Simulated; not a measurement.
in.yaml

```yaml
crystal:
  periodic: [false, false, false]
  atoms:
    - {symbol: Ga, position_ang: [0.000000, 0.000000, 0.000000]}
    - {symbol: As, position_ang: [0.000000, 0.000000, 2.585100]}
basis:
  gaussian: {orbitals: cc-pVDZ}
total_charge: 1
magnetization: {spin_polarized: false, initial_magnetization: 3}
correlation: {method: sc_nevpt2, electrons: outside_noble_gas, active_space: {window: {electrons: 3, orbitals: 5}}}
```

```sh
$ dft run in.yaml --threads 1 --pin off --events-out ev --progress --plain --max-ram 2393MiB
```

Log:

```
650 factors; integrals over basis functions are off by at most 6.9e-4 eV
mean field evaluation 1: about -113121.1491 eV, gradient 7.8e0 eV
mean field evaluation 2: about -113121.1516 eV, gradient 7.8e0 eV
mean field evaluation 4: about -113121.7426 eV, gradient 9.3e-1 eV
mean field evaluation 8: about -113121.7760 eV, gradient 1.9e-2 eV
mean field -113121.77600160 eV, -4157.1485913652 hartree, gradient 1.5e-6 eV, S^2 3.750000; 0 other end points of the search recorded, 0 dependent functions left out
reference -113121.77600160 eV, -4157.1485913652 hartree; 33, 30 occupied and 21, 24 virtual orbitals, 650 factors
state -113121.87897634 eV, -4157.1523756171 hartree
state -113121.87897634 eV, -4157.1523756171 hartree; corrected -113124.24249281 eV, -4157.2392332454 hartree
Total energy: -113124.24249281 eV, -4157.2392332454 hartree
```

Natural occupations: 1.0000 0.9963 0.9963 0.0037 0.0037.

Ran on 1 thread of Arm Neoverse V2, shared host: 8 s wall, 0.16 GiB peak host memory.
